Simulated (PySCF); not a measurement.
# SiO (SMILES O=[Si]) at NEVPT2(10,8)/STO-3G, part 2 of 2

PySCF 2.14.0. Earlier steps stand in the parts before.

### Step 3. The doublet cation

File geometry.xyz:

```xyz
2
OSi
O     -0.640700     0.231500    -0.324000
Si     0.640700    -0.231500     0.324000
```

File input.py:

```python
import numpy
from pyscf import gto, scf, mp, mcscf, mrpt

system = gto.M(
    atom='geometry.xyz',
    charge=1,
    verbose=4,
    max_memory=1860,
    basis='sto-3g',
    spin=1,
)

mf = system.ROHF()
mf.conv_tol = 1e-10
mf.kernel()
if not mf.converged:
    mf = mf.newton().run(mf.mo_coeff, mf.mo_occ)

pt = mp.MP2(scf.addons.convert_to_uhf(mf)).run()
noons, natorbs = mcscf.addons.make_natural_orbitals(pt)
print('natural occupations', numpy.round(noons[:40], 4))
cas = mcscf.CASSCF(mf, 8, 9)
cas.fix_spin_(ss=0.75)
cas.natorb = True
cas.kernel(natorbs)
e_pt2 = mrpt.NEVPT(cas).kernel()
e_final = cas.e_tot + e_pt2
print('E(%s) = %.9f' % ('NEVPT2', e_final))
```

Launch:

```console
OMP_NUM_THREADS=1 python input.py
```

The program printed:

```text
PySCF version 2.14.0

[INPUT] num. atoms = 2
[INPUT] num. electrons = 21
[INPUT] charge = 1
[INPUT] spin (= nelec alpha-beta = 2S) = 1
[INPUT] symmetry False subgroup None
[INPUT] Mole.unit = angstrom
[INPUT] Symbol           X                Y                Z      unit          X                Y                Z       unit  Magmom
[INPUT]  1 O     -0.640700000000   0.231500000000  -0.324000000000 AA   -1.210747528009   0.437471597837  -0.612271264359 Bohr   0.0
[INPUT]  2 Si     0.640700000000  -0.231500000000   0.324000000000 AA    1.210747528009  -0.437471597837   0.612271264359 Bohr   0.0

nuclear repulsion = 39.2833323697854
number of shells = 8
number of NR pGTOs = 42
number of NR cGTOs = 14
basis = sto-3g
ecp = {}

******** <class 'pyscf.scf.rohf.ROHF'> ********
method = ROHF
initial guess = minao
damping factor = 0
level_shift factor = 0
DIIS = <class 'pyscf.scf.diis.CDIIS'>
diis_start_cycle = 1
diis_space = 8
diis_damp = 0
SCF conv_tol = 1e-10
SCF conv_tol_grad = None
SCF max_cycles = 50
direct_scf = True
direct_scf_tol = 1e-13
num. doubly occ = 10  num. singly occ = 1
Set gradient conv threshold to 1e-05
init E= -359.071156991951
  HOMO = -0.29104594244878  LUMO = 0.114558994769464  gap/eV = 11.03707
cycle= 1 E= -358.917730994514  delta_E= 0.153  |g|= 0.602  |ddm|= 1.59
  HOMO = -0.386023834024187  LUMO = -0.0651128969524132  gap/eV = 8.73243
cycle= 2 E= -358.4147001689  delta_E= 0.503  |g|= 1.52  |ddm|=  1.8
  HOMO = -0.507851068924265  LUMO = -0.0996495282436526  gap/eV = 11.10773
cycle= 3 E= -359.124660387088  delta_E= -0.71  |g|= 0.18  |ddm|=    1
  HOMO = -0.482803218459174  LUMO = -0.0885732548904282  gap/eV = 10.72754
cycle= 4 E= -359.142646706958  delta_E= -0.018  |g|= 0.0595  |ddm|= 0.227
  HOMO = -0.483006364893355  LUMO = -0.0905697590766994  gap/eV = 10.67874
cycle= 5 E= -359.148258223391  delta_E= -0.00561  |g|= 0.0513  |ddm|= 0.139
  HOMO = -0.490900099833273  LUMO = -0.0928863210044939  gap/eV = 10.83051
cycle= 6 E= -359.155480200865  delta_E= -0.00722  |g|= 0.0308  |ddm|= 0.473
  HOMO = -0.493743613000305  LUMO = -0.0909732364324851  gap/eV = 10.95994
cycle= 7 E= -359.148342011936  delta_E= 0.00714  |g|= 0.0382  |ddm|= 0.475
  HOMO = -0.494821894843761  LUMO = -0.0917010386789848  gap/eV = 10.96948
cycle= 8 E= -359.156840997561  delta_E= -0.0085  |g|= 0.00563  |ddm|= 0.348
  HOMO = -0.499121127345402  LUMO = -0.0917915240637255  gap/eV = 11.08400
cycle= 9 E= -359.156770765539  delta_E= 7.02e-05  |g|= 0.00701  |ddm|= 0.0644
  HOMO = -0.499283967568465  LUMO = -0.0917922933603476  gap/eV = 11.08841
cycle= 10 E= -359.156875309432  delta_E= -0.000105  |g|= 0.00296  |ddm|= 0.0578
  HOMO = -0.499035615782357  LUMO = -0.0918240996623407  gap/eV = 11.08079
cycle= 11 E= -359.156898722247  delta_E= -2.34e-05  |g|= 0.00139  |ddm|= 0.028
  HOMO = -0.499078060269421  LUMO = -0.091837239366816  gap/eV = 11.08159
cycle= 12 E= -359.156904807999  delta_E= -6.09e-06  |g|= 0.000244  |ddm|= 0.00723
  HOMO = -0.499117391694947  LUMO = -0.0918387860789262  gap/eV = 11.08262
cycle= 13 E= -359.156904981652  delta_E= -1.74e-07  |g|= 5.82e-05  |ddm|= 0.00112
  HOMO = -0.499118031998909  LUMO = -0.0918392052556778  gap/eV = 11.08262
cycle= 14 E= -359.156904993182  delta_E= -1.15e-08  |g|= 1.03e-06  |ddm|= 0.000382
  HOMO = -0.49911764556596  LUMO = -0.0918392056043333  gap/eV = 11.08261
cycle= 15 E= -359.156904993185  delta_E= -2.79e-12  |g|= 1.28e-07  |ddm|= 6.71e-06
  HOMO = -0.499117735754561  LUMO = -0.091839203005703  gap/eV = 11.08261
Extra cycle  E= -359.156904993185  delta_E=    0  |g|= 1.42e-07  |ddm|= 6.63e-07
converged SCF energy = -359.156904993185

******** <class 'pyscf.mp.ump2.UMP2'> ********
nocc = (np.int64(11), np.int64(10)), nmo = (14, 14)
E(UMP2) = -359.239046653409  E_corr = -0.0821416602238079
E(SCS-UMP2) = -359.237676331047  E_corr = -0.0807713378624402
E_corr(same-spin) = -0.0205369089301492
E_corr(oppo-spin) = -0.0616047512936587
natural occupations [2.     2.     2.     1.9998 1.9998 1.9998 1.9952 1.9716 1.9675 1.9675
 1.0037 0.0403 0.0403 0.0145]

******** <class 'pyscf.mcscf.mc1step.CASSCF'> ********
CAS (5e+4e, 8o), ncore = 6, nvir = 0
max_cycle_macro = 50
max_cycle_micro = 4
conv_tol = 1e-07
conv_tol_grad = None
orbital rotation max_stepsize = 0.02
orbital rotation threshold for CI restart = 0.01
augmented hessian ah_max_cycle = 30
augmented hessian ah_conv_tol = 1e-12
augmented hessian ah_linear dependence = 1e-14
augmented hessian ah_level shift = 1e-08
augmented hessian ah_start_tol = 2.5
augmented hessian ah_start_cycle = 3
augmented hessian ah_grad_trust_region = 3
kf_trust_region = 3
kf_interval = 4
ci_response_space = 4
ci_grad_trust_region = 3
with_dep4 0
natorb = True
canonicalization = True
sorting_mo_energy = False
ao2mo_level = 2
internal_rotation = False
******** <class 'pyscf.fci.addons.SpinPenaltyFCISolver'> ********
max. cycles = 50
conv_tol = 1e-08
davidson only = True
linear dependence = 1e-12
level shift = 0.001
max iter space = 12
nroots = 1
pspace_size = 400
spin = None
CASCI E = -359.254870267733  S^2 = 0.7500000
Set conv_tol_grad to 0.000316228
macro iter   1 ( 12 JK    4 micro), CASSCF E = -359.256332286898  dE = -1.46201917e-03  S^2 = 0.7500000
               |grad[o]|=0.0747  |grad[c]|=0.00221  |ddm|=0.00053  |maxRot[o]|=0.0282
macro iter   2 ( 12 JK    4 micro), CASSCF E = -359.256340686411  dE = -8.39951298e-06  S^2 = 0.7500000
               |grad[o]|=0.00083  |grad[c]|=0.000268  |ddm|=4.67e-05  |maxRot[o]|=0.00915
macro iter   3 (  6 JK    2 micro), CASSCF E = -359.256341645752  dE = -9.59341037e-07  S^2 = 0.7500000
               |grad[o]|=0.000231  |grad[c]|=4.47e-05  |ddm|=1.62e-05  |maxRot[o]|=0.00499
macro iter   4 (  3 JK    1 micro), CASSCF E = -359.256341675384  dE = -2.96317353e-08  S^2 = 0.7500000
               |grad[o]|=4.62e-05  |grad[c]|=1.89e-05  |ddm|=1.21e-06  |maxRot[o]|=0.00117
1-step CASSCF converged in   4 macro ( 33 JK  11 micro) steps
CASSCF canonicalization
Natural occ [1.9966652  1.97911197 1.95013876 1.92832422 0.99547692 0.06905129
 0.0497194  0.03151224]
Natural orbital (expansion on meta-Lowdin AOs) in CAS space
               #1        #2        #3        #4        #5
0 O 1s           0.01561   0.00144  -0.00000  -0.00179  -0.00000
0 O 2s           0.94663  -0.07459   0.00000   0.12139  -0.00002
0 O 2px         -0.19167  -0.71847  -0.43419   0.18346   0.20457
0 O 2py          0.06928   0.25965  -0.10509  -0.06635   0.89204
0 O 2pz         -0.09692  -0.36332   0.78350   0.09277   0.23301
1 Si 1s         -0.00031  -0.00021  -0.00000  -0.00039  -0.00000
1 Si 2s          0.00588  -0.00158  -0.00000  -0.01707  -0.00000
1 Si 3s          0.16058  -0.39927  -0.00000  -0.86192  -0.00004
1 Si 2px        -0.00552  -0.02590   0.00785   0.00701  -0.00047
1 Si 2py         0.00199   0.00936   0.00190  -0.00253  -0.00207
1 Si 2pz        -0.00279  -0.01310  -0.01416   0.00355  -0.00054
1 Si 3px        -0.13918   0.29232  -0.20779  -0.37538   0.07117
1 Si 3py         0.05030  -0.10560  -0.05029   0.13561   0.31060
1 Si 3pz        -0.07038   0.14783   0.37496  -0.18983   0.08110
               #6        #7        #8
0 O 1s          -0.00000   0.00000   0.00567
0 O 2s           0.00000  -0.00002  -0.28872
0 O 2px          0.20789   0.07117  -0.36649
0 O 2py          0.05032   0.31060   0.13240
0 O 2pz         -0.37515   0.08110  -0.18534
1 Si 1s         -0.00000   0.00000   0.00055
1 Si 2s         -0.00000  -0.00000  -0.00172
1 Si 3s         -0.00000   0.00002   0.26750
1 Si 2px         0.00672   0.00326   0.01263
1 Si 2py         0.00163   0.01420  -0.00456
1 Si 2pz        -0.01212   0.00371   0.00638
1 Si 3px        -0.43415  -0.20453  -0.68926
1 Si 3py        -0.10508  -0.89194   0.24912
1 Si 3pz         0.78344  -0.23298  -0.34855
<CAS-nat-orb|mo-hf>  7      7        0.89396675
<CAS-nat-orb|mo-hf>  7      11      -0.40433472
<CAS-nat-orb|mo-hf>  8      7       -0.44736027
<CAS-nat-orb|mo-hf>  8      8       -0.42069625
<CAS-nat-orb|mo-hf>  8      11      -0.78865202
<CAS-nat-orb|mo-hf>  9      10       0.98700908
<CAS-nat-orb|mo-hf>  10     8       -0.88661767
<CAS-nat-orb|mo-hf>  10     11       0.46205359
<CAS-nat-orb|mo-hf>  11     9        0.98670755
<CAS-nat-orb|mo-hf>  12     12       0.98529615
<CAS-nat-orb|mo-hf>  13     13      -0.98490312
<CAS-nat-orb|mo-hf>  14     14      -0.99957133
CASSCF energy = -359.256341675384
CASCI E = -359.256341675384  E(CI) = -27.2401582254062  S^2 = 0.7500000

******** <class 'pyscf.mrpt.nevpt2.NEVPT'> ********
NEVPT2 (5e+4e, 8o), ncore = 6, nvir = 0
root = 0
Natural occ [1.9966652  1.97911197 1.95013876 1.92832422 0.99547692 0.06905129
 0.0497194  0.03151224]
Natural orbital (expansion on meta-Lowdin AOs) in CAS space
               #1        #2        #3        #4        #5
0 O 1s           0.01561   0.00144  -0.00000  -0.00179  -0.00000
0 O 2s           0.94663  -0.07459   0.00000   0.12139  -0.00002
0 O 2px         -0.19167  -0.71847  -0.43419   0.18346   0.20457
0 O 2py          0.06928   0.25965  -0.10509  -0.06635   0.89204
0 O 2pz         -0.09692  -0.36332   0.78350   0.09277   0.23301
1 Si 1s         -0.00031  -0.00021  -0.00000  -0.00039  -0.00000
1 Si 2s          0.00588  -0.00158  -0.00000  -0.01707  -0.00000
1 Si 3s          0.16058  -0.39927  -0.00000  -0.86192  -0.00004
1 Si 2px        -0.00552  -0.02590   0.00785   0.00701  -0.00047
1 Si 2py         0.00199   0.00936   0.00190  -0.00253  -0.00207
1 Si 2pz        -0.00279  -0.01310  -0.01416   0.00355  -0.00054
1 Si 3px        -0.13918   0.29232  -0.20779  -0.37538   0.07117
1 Si 3py         0.05030  -0.10560  -0.05029   0.13561   0.31060
1 Si 3pz        -0.07038   0.14783   0.37496  -0.18983   0.08110
               #6        #7        #8
0 O 1s          -0.00000   0.00000   0.00567
0 O 2s           0.00000  -0.00002  -0.28872
0 O 2px          0.20789   0.07117  -0.36649
0 O 2py          0.05032   0.31060   0.13240
0 O 2pz         -0.37515   0.08110  -0.18534
1 Si 1s         -0.00000   0.00000   0.00055
1 Si 2s         -0.00000  -0.00000  -0.00172
1 Si 3s         -0.00000   0.00002   0.26750
1 Si 2px         0.00672   0.00326   0.01263
1 Si 2py         0.00163   0.01420  -0.00456
1 Si 2pz        -0.01212   0.00371   0.00638
1 Si 3px        -0.43415  -0.20453  -0.68926
1 Si 3py        -0.10508  -0.89194   0.24912
1 Si 3pz         0.78344  -0.23298  -0.34855
<CAS-nat-orb|mo-hf>  7      7        0.89396675
<CAS-nat-orb|mo-hf>  7      11      -0.40433472
<CAS-nat-orb|mo-hf>  8      7       -0.44736027
<CAS-nat-orb|mo-hf>  8      8       -0.42069625
<CAS-nat-orb|mo-hf>  8      11      -0.78865202
<CAS-nat-orb|mo-hf>  9      10       0.98700908
<CAS-nat-orb|mo-hf>  10     8       -0.88661767
<CAS-nat-orb|mo-hf>  10     11       0.46205359
<CAS-nat-orb|mo-hf>  11     9        0.98670755
<CAS-nat-orb|mo-hf>  12     12       0.98529615
<CAS-nat-orb|mo-hf>  13     13      -0.98490312
<CAS-nat-orb|mo-hf>  14     14      -0.99957133
Sr    (-1)',   E = -0.00000000000000
Si    (+1)',   E = -0.00017689633671
Sijrs (0)  ,   E = 0.00000000000000
Sijr  (+1) ,   E = -0.00000000000000
Srsi  (-1) ,   E = -0.00000000000000
Srs   (-2) ,   E = 0.00000000000000
Sij   (+2) ,   E = -0.00212260721507
Sir   (0)' ,   E = -0.00000000000000
Nevpt2 Energy = -0.002299503551779
E(NEVPT2) = -359.258641179
```

Wall time 2.4 s (1 thread of Arm Neoverse V1, shared host); peak memory 0.13 GiB.

### Step 4. What came out

The summary covers parts 1 to 2.

Level: NEVPT2(10,8)/STO-3G.

```
                                          quantity          value
                         singlet SiO: total energy  -359.54780 Eh
 singlet SiO: dipole moment (Hartree–Fock density)         1.90 D
  singlet SiO: HOMO energy (Hartree–Fock orbitals)       -7.67 eV
  singlet SiO: LUMO energy (Hartree–Fock orbitals)        7.97 eV
singlet SiO: HOMO–LUMO gap (Hartree–Fock orbitals)       15.65 eV
                      doublet cation: total energy  -359.25864 Eh
vertical ionisation energy (to the doublet cation)       7.868 eV
```

What this shows: The vertical ionisation energy comes to 7.87 eV (759 kJ/mol). In a minimal basis such a difference can be off by several eV, whatever the method.
